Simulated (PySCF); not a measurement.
**doublet CHF+: levels of theory compared**

Aim: a comparison of 3 runs (USVWN5/STO-3G, NEVPT2(3,3)/STO-3G, UCISD/STO-3G) of doublet CHF+. Input form: a Python script.

The calculation is run with PySCF 2.14.0.

22 further runs of the same task are left out: 10 that didn't finish, 12 set aside as unsound or not needed.

### Step 1. The system as given

The species is CHF+ (3 atoms), meant as a doublet with charge +1. SMILES of the parent species: `[CH]F`. The coordinates come from a GFN2-xTB relaxation. That shape belongs to the parent species and isn't relaxed for this state.

Bond lengths: C1–F2 1.316 Å, C1–H3 1.069 Å. Angles: F2–C1–H3 121.3°.

### Step 2. A single-point energy at USVWN5/STO-3G (run 1)

File input.py:

```python
from pyscf import gto, dft

molecule = gto.Mole()
molecule.atom = 'C -0.128130 -0.359190 -0.106370; F 0.969610 -0.011280 0.530170; H -0.841470 0.370470 -0.423800'
molecule.spin = 1
molecule.basis = 'sto-3g'
molecule.verbose = 3
molecule.charge = 1
molecule.max_memory = 1860
molecule.build()

mf = dft.UKS(molecule)
mf.xc = 'svwn'
mf.grids.level = 5
mf.conv_tol = 1e-10
mf.kernel()
if not mf.converged:
    mf = mf.newton().run(mf.mo_coeff, mf.mo_occ)

energy = mf.e_tot
print(f'total energy: {energy:.8f} hartree')
```

On the command line:

```console
$ OMP_NUM_THREADS=1 python input.py
```

The log of the run:

```text
converged SCF energy = -135.16345439772  <S^2> = 0.75281208  2S+1 = 2.0028101
total energy: -135.16345440 hartree
```

Wall time 1.6 s (1 thread of Arm Neoverse V1, shared host); peak memory 0.13 GiB.

### Step 3. A single-point energy at NEVPT2(3,3)/STO-3G (run 2)

File input.py:

```python
import numpy
from pyscf import gto, scf, mp, mcscf, mrpt

mol = gto.M(
    atom='''
C       -0.128130      -0.359190      -0.106370
F        0.969610      -0.011280       0.530170
H       -0.841470       0.370470      -0.423800
''',
    basis='sto-3g',
    charge=1,
    max_memory=1860,
    verbose=3,
    spin=1,
)

mf = mol.ROHF()
mf.conv_tol = 1e-10
mf.kernel()
if not mf.converged:
    mf = mf.newton().run(mf.mo_coeff, mf.mo_occ)

pt = mp.MP2(scf.addons.convert_to_uhf(mf)).run()
noons, natorbs = mcscf.addons.make_natural_orbitals(pt)
print('natural occupations', numpy.round(noons[:40], 4))
cas = mcscf.CASSCF(mf, 3, 3)
cas.fix_spin_(ss=0.75)
cas.natorb = True
cas.kernel(natorbs)
e_pt2 = mrpt.NEVPT(cas).kernel()
e_tot = cas.e_tot + e_pt2
print('E = %.10f Eh' % e_tot)
```

On the command line:

```console
$ OMP_NUM_THREADS=1 python input.py
```

The log of the run:

```text
converged SCF energy = -135.610115352399
E(UMP2) = -135.692691005865  E_corr = -0.0825756534660404
E(SCS-UMP2) = -135.693073485241  E_corr = -0.0829581328425619
natural occupations [2.     2.     1.9991 1.991  1.9892 1.9737 1.9692 1.0073 0.0347 0.0277
 0.0082]
CASSCF energy = -135.628944871814
CASCI E = -135.628944871814  E(CI) = -4.40697217587140  S^2 = 0.7500000
Sr    (-1)',   E = -0.00156149882457
Si    (+1)',   E = -0.00816997828983
Sijrs (0)  ,   E = -0.02149341504408
Sijr  (+1) ,   E = -0.00608460738844
Srsi  (-1) ,   E = -0.00180265928081
Srs   (-2) ,   E = -0.00016498705664
Sij   (+2) ,   E = -0.00168848907016
Sir   (0)' ,   E = -0.03404085631139
Nevpt2 Energy = -0.075006491265921
E = -135.7039513631 Eh
```

It took 0.95 s on 1 thread of Arm Neoverse V1, shared host; peak memory 0.12 GiB.

### Step 4. A single-point energy at UCISD/STO-3G (run 3)

File run.py:

```python
from pyscf import gto, scf, ci

mol = gto.M(
    atom='C -0.128130 -0.359190 -0.106370; F 0.969610 -0.011280 0.530170; H -0.841470 0.370470 -0.423800',
    charge=1,
    basis='sto-3g',
    verbose=3,
    max_memory=1860,
    spin=1,
)

hf = scf.UHF(mol)
hf.conv_tol = 1e-10
hf.kernel()
if not hf.converged:
    hf = hf.newton().run(hf.mo_coeff, hf.mo_occ)

cisd = ci.CISD(hf, frozen=2)
cisd.kernel()
e_final = cisd.e_tot
print('E = %.10f Eh' % e_final)
```

On the command line:

```console
$ OMP_NUM_THREADS=1 python run.py
```

The log of the run:

```text
converged SCF energy = -135.611495890697  <S^2> = 0.76460888  2S+1 = 2.0145559
E(UCISD) = -135.712288709737  E_corr = -0.100792819040469
E = -135.7122887097 Eh
```

It took 0.78 s on 1 thread of Arm Neoverse V1, shared host; peak memory 0.1 GiB.

### Step 5. The series

| run | level | integration grid | active selection | energy (Eh) | HOMO energy (eV) | LUMO energy (eV) | ⟨S²⟩ | wall time |
| --- | --- | --- | --- | --- | --- | --- | --- | --- |
| 1 | USVWN5/STO-3G | 5 | – | -135.163454 | -15.29 | -13.63 | 0.753 | 1.6 s |
| 2 | NEVPT2(3,3)/STO-3G | – | mp2 natural orbitals | -135.703951 | – | – | – | 0.95 s |
| 3 | UCISD/STO-3G | – | – | -135.712289 | -22.74 | -7.20 | 0.765 | 0.78 s |

### Step 6. Summary of results

| quantity | value |
| --- | --- |
| run 3: total energy | -135.71229 Eh |
| run 3: HOMO energy (Hartree–Fock orbitals) (highest over α and β) | -22.74 eV |
| run 3: LUMO energy (Hartree–Fock orbitals) (lowest over α and β) | -7.20 eV |
| run 3: correlation energy (2 core orbitals frozen) | -100.8 mEh |
| run 3: ⟨S²⟩ of the reference determinant | 0.765 |

In runs 1, 2, 3 the basis is minimal, so the values are rough. All runs together took 3.3 s, the longest 1.6 s.
